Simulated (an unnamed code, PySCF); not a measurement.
Species: C4H5S, net charge 0, doublet state. SMILES: [CH]1C=CCS1
Structure (B3LYP-D3(BJ)/def2-TZVP (unnamed code) minimum search):
```xyz
10

C     -1.2718     0.0450     0.0580
C     -0.7928    -1.2562    -0.0693
C      0.5727    -1.3650    -0.1366
C      1.3002    -0.0594    -0.0604
S     -0.0042     1.2316     0.1014
H     -2.3018     0.3541     0.1274
H     -1.4587    -2.1079    -0.1108
H      1.1116    -2.2959    -0.2361
H      1.9710     0.0069     0.8016
H      1.8960     0.1511    -0.9538
```
Charge 0, spin multiplicity 2.

Wanted: enthalpy of formation at 298 K, in kcal/mol. Terms: spin-orbit terms left out; non-relativistic; UHF or UKS for open shells; no dispersion term unless named. Ab initio and DFT rows: single points at B3LYP-D3(BJ) geometries (unnamed code), with unscaled harmonic terms from B3LYP/6-31G* at its own minima, enthalpies of formation by atomisation with measured atoms.

| species | coefficient | E at BP86/def2-SVP (PySCF), Eh | E at M06-2X/def2-TZVPD (PySCF), Eh | H(298 K) - E, kcal/mol |
|---|---|---|---|---|
| [CH]1C=CCS1 | +1 | -553.37282 | -553.54879 | 51.37 |
| C atom | -4 | -37.80175 | -37.84258 | - |
| H atom | -5 | -0.49913 | -0.49815 | - |
| S atom | -1 | -398.01325 | -398.09479 | - |

The atoms take no thermal term, since their enthalpies of formation at 0 K are used: the result is the sum of coefficient times E, plus the molecule's thermal term, plus number times (enthalpy of formation minus H(298) - H(0)) over the atoms. Measured values of the atoms (G2/97 table in ASE), kcal/mol:

```json
[
 {"atom": "C", "number": "4", "enthalpy of formation of the gas at 0 K": "169.98", "H(298) - H(0) of the element's standard state": "0.25"},
 {"atom": "H", "number": "5", "enthalpy of formation of the gas at 0 K": "51.63", "H(298) - H(0) of the element's standard state": "1.01"},
 {"atom": "S", "number": "1", "enthalpy of formation of the gas at 0 K": "65.66", "H(298) - H(0) of the element's standard state": "1.05"}
]
```

 1 Eh = 627.5095 kcal/mol.

**Question.** Work the quantity out at each level.

**Answer.** 
- BP86/def2-SVP: the sum of coefficient times E is -1.65692 Eh, or -1039.73 kcal/mol; the thermal terms add 51.37; the atoms' measured terms add 996.63. Result: 8.3 kcal/mol.
- M06-2X/def2-TZVPD: the sum of coefficient times E is -1.59293 Eh, or -999.58 kcal/mol; the thermal terms add 51.37; the atoms' measured terms add 996.63. Result: 48.4 kcal/mol.
